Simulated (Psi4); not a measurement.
# C2HN (SMILES [CH]C#N): USVWN-RPA/pcseg-0 (Cholesky decomposition, ddCOSMO ethanol)

What is the energy change on altering one bond length of C2HN at USVWN-RPA/pcseg-0 (Cholesky decomposition, ddCOSMO ethanol)? 

The results are computed with Psi4 1.11.

1 further run of the same task is left out (it didn't finish).

**1. The structure to begin with**

The species is C2HN (4 atoms), meant as a triplet with charge 0. As SMILES, `[CH]C#N`. The shape is that of a GFN2-xTB optimisation.

Bond lengths: C1–C2 1.272 Å, C2–N3 1.198 Å, C1–H4 1.050 Å. Angles: C1–C2–N3 179.7°, C2–C1–H4 175.8°.

**2. The charge distribution at USVWN-RPA/pcseg-0 (Cholesky decomposition, ddCOSMO ethanol)**

Contents of job.json:

```json
{
 "schema_name": "qcschema_input",
 "schema_version": 1,
 "molecule": {
  "schema_name": "qcschema_molecule",
  "schema_version": 2,
  "symbols": ["C", "C", "N", "H"],
  "geometry": [1.05357901, -0.68164311, 0.21395479, -0.96859802, 0.56264706, -0.15680947, -2.87884657, 1.7277577, -0.49905777, 2.79386559, -1.60874275, 0.44191245],
  "molecular_charge": 0,
  "molecular_multiplicity": 3,
  "fix_symmetry": "c1"
 },
 "driver": "energy",
 "model": {
  "method": "svwn",
  "basis": "pcseg-0"
 },
 "keywords": {
  "reference": "uks",
  "scf_type": "cd",
  "ddx": true,
  "ddx_model": "cosmo",
  "ddx_solvent": "ethanol",
  "ddx_radii_set": "uff",
  "scf_properties": ["WIBERG_LOWDIN_INDICES", "ESP_AT_NUCLEI"]
 }
}
```

Command:

```bash
psi4 --qcschema job.json -n 1 --memory 1600MB
```

stdout:

```text
[...]
  Running in c1 symmetry.
[...]
  Nuclear repulsion =   47.979472193135081
[...]
  Multiplicity = 3
[...]
  Nalpha       = 11
  Nbeta        = 9
[...]
    Number of basis functions: 29
[...]
   @UKS iter   1:  -130.21251563118085   -2.79907e-01   1.57484e-02 ADIIS/DIIS
[...]
   @UKS iter   9:  -130.32482207790457   -4.48026e-09   1.55419e-07 DIIS
[...]
   @S^2 Observed:                2.014532418E+00
[...]
    Orbital Energies [Eh]
    ---------------------
    Alpha Occupied:
       1A    -13.930802     2A     -9.889813     3A     -9.870288
       4A     -0.900771     5A     -0.744729     6A     -0.545208
       7A     -0.406801     8A     -0.406778     9A     -0.371440
      10A     -0.258661    11A     -0.258460
    Alpha Virtual:
      12A      0.008261    13A      0.009501    14A      0.053432
      15A      0.141954    16A      0.182977    17A      0.533971
      18A      0.613687    19A      0.614184    20A      0.689956
      21A      0.713442    22A      0.719689    23A      0.727050
      24A      0.908601    25A      1.010517    26A      1.065313
[...]
  @UKS Final Energy:  -130.32482207790457
   => Energetics <=
    Nuclear Repulsion Energy =             47.9794721931350807
    One-Electron Energy =                -270.3523312022945220
    Two-Electron Energy =                 109.2090354648279344
    DFT Exchange-Correlation Energy =     -17.1542210470510703
    Empirical Dispersion Energy =           0.0000000000000000
    VV10 Nonlocal Energy =                  0.0000000000000000
    DD Solvation Energy =                 -0.0067774865219925
    Total Energy =                       -130.3248220779045710
[...]
 Multipole Moments:
 ------------------------------------------------------------------------------------
     Multipole            Electronic (a.u.)      Nuclear  (a.u.)        Total (a.u.)
 ------------------------------------------------------------------------------------
 L = 1.  Multiply by 2.5417464519 to convert [e a0] to [Debye]
 Dipole X            :         -0.4739500            1.8528567            1.3789068
 Dipole Y            :          0.2652322           -1.0687883           -0.8035561
 Dipole Z            :         -0.0704005            0.2942478            0.2238473
 Magnitude           :                                                    1.6115812
[...]
```

The result, in JSON:

```text
{
 "driver": "energy",
 "model": {
  "method": "svwn",
  "basis": "pcseg-0"
 },
 "success": true,
 "return_result": -130.32482207790457,
 "properties": {
  "calcinfo_nbasis": 29,
  "calcinfo_nmo": 29,
  "calcinfo_nalpha": 11,
  "calcinfo_nbeta": 9,
  "calcinfo_natom": 4,
  "nuclear_repulsion_energy": 47.979472193135074,
  "return_energy": -130.32482207790457,
  "scf_one_electron_energy": -270.3523312022945,
  "scf_two_electron_energy": 109.20903546482793,
  "scf_xc_energy": -17.15422104705107,
  "scf_dipole_moment": [1.3789067785066524, -0.8035561035667258, 0.22384731397680713],
  "scf_total_energy": -130.32482207790457,
  "scf_iterations": 9
 }
}
```

It took 4.8 s on 1 thread of Intel Xeon Platinum 8259CL at 2.50GHz (Skylake/Cascade Lake), shared host; peak memory 0.22 GiB.

**3. The distorted shape**

Contents of input.in:

```
memory 1.6 GB

molecule system {
  0 3
  C      0.465470    -0.311667     0.101161
  C     -0.604620     0.346783    -0.095039
  N     -1.615480     0.963333    -0.276149
  H      1.478450    -0.851310     0.233850
  units angstrom
  symmetry c1
}

set basis pcseg-0
set reference uks
set scf_type cd
set ddx true
set ddx_model cosmo
set ddx_solvent ethanol
set ddx_radii_set uff

result, w = energy('svwn', return_wfn=True)
oeprop(w, 'WIBERG_LOWDIN_INDICES', 'ESP_AT_NUCLEI')
```

Command:

```bash
psi4 input.in input.out -n 1
```

input.out:

```text
[...]
  Running in c1 symmetry.
[...]
  Nuclear repulsion =   47.615095524586970
[...]
  Multiplicity = 3
[...]
  Nalpha       = 11
  Nbeta        = 9
[...]
    Number of basis functions: 29
[...]
   @UKS iter   1:  -130.20748916888883   -2.90699e-01   1.59128e-02 ADIIS/DIIS
[...]
   @UKS iter   9:  -130.32265332820793   -2.98655e-09   1.45970e-07 DIIS
[...]
   @S^2 Observed:                2.015139236E+00
[...]
    Orbital Energies [Eh]
    ---------------------
    Alpha Occupied:
       1A    -13.929507     2A     -9.896870     3A     -9.869023
       4A     -0.899631     5A     -0.742810     6A     -0.520237
       7A     -0.405803     8A     -0.405778     9A     -0.370450
      10A     -0.257060    11A     -0.256858
    Alpha Virtual:
      12A      0.005623    13A      0.010879    14A      0.020508
      15A      0.140832    16A      0.191633    17A      0.535710
      18A      0.613394    19A      0.614172    20A      0.656451
      21A      0.708383    22A      0.719769    23A      0.721658
      24A      0.878520    25A      1.007947    26A      1.066246
[...]
  @UKS Final Energy:  -130.32265332820793
   => Energetics <=
    Nuclear Repulsion Energy =             47.6150955245869696
    One-Electron Energy =                -269.7153112358207636
    Two-Electron Energy =                 108.9049697877475467
    DFT Exchange-Correlation Energy =     -17.1201629497483587
    Empirical Dispersion Energy =           0.0000000000000000
    VV10 Nonlocal Energy =                  0.0000000000000000
    DD Solvation Energy =                 -0.0072444549733061
    Total Energy =                       -130.3226533282079345
[...]
 Multipole Moments:
 ------------------------------------------------------------------------------------
     Multipole            Electronic (a.u.)      Nuclear  (a.u.)        Total (a.u.)
 ------------------------------------------------------------------------------------
 L = 1.  Multiply by 2.5417464519 to convert [e a0] to [Debye]
 Dipole X            :         -0.4888915            1.9369375            1.4480460
 Dipole Y            :          0.2743281           -1.1135805           -0.8392524
 Dipole Z            :         -0.0730885            0.3052616            0.2321731
 Magnitude           :                                                    1.6897000
[...]
```

Wall time 5.1 s (1 thread of Intel Xeon Platinum 8259CL at 2.50GHz (Skylake/Cascade Lake), shared host); peak memory 0.22 GiB.

**4. Results**

At USVWN-RPA/pcseg-0 (Cholesky decomposition, ddCOSMO ethanol):

| quantity | value |
| --- | --- |
| first shape: total energy | -130.32482 Eh |
| first shape: dipole moment | 4.10 D |
| first shape: HOMO energy (highest over α and β) | -7.03 eV |
| first shape: LUMO energy (lowest over α and β) | -5.42 eV |
| first shape: solvent term in the energy | -17.8 kJ/mol |
| first shape: ⟨S²⟩ | 2.015 |
| distorted shape: total energy | -130.32265 Eh |
| distorted shape: dipole moment | 4.29 D |
| distorted shape: HOMO energy (highest over α and β) | -6.99 eV |
| distorted shape: LUMO energy (lowest over α and β) | -5.37 eV |
| distorted shape: solvent term in the energy | -19.0 kJ/mol |
| distorted shape: ⟨S²⟩ | 2.015 |
| energy change with the C1–H4 bond stretched from 1.050 to 1.155 Å | 0.059 eV |

In words: With the C1–H4 bond stretched from 1.050 to 1.155 Å the energy rises by 0.06 eV (5.7 kJ/mol). The first shape isn't relaxed at this level, so the change isn't measured from a minimum.
